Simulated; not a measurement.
For α-phase B, PBE (plane waves, PAW) gives:

| Property | Result |
|---|---|
| lattice parameter a | 4.899 Å |
| c axis length | 12.545 Å |

What does r²SCAN (plane waves, PAW) give for the same quantities?


- lattice constant a: 4.899 Å (hardly moves)
- lattice parameter c: 12.512 Å (decreases by 0.3 %)

Changes are worked out from the printed values.

Unless a cell is named, each level is at its own relaxed cell (PBE 7.24, r²SCAN 7.22 Å³/atom).

The program's density-functional and Hartree–Fock values are scalar-relativistic unless marked +SOC, with PAW data made under PBE.
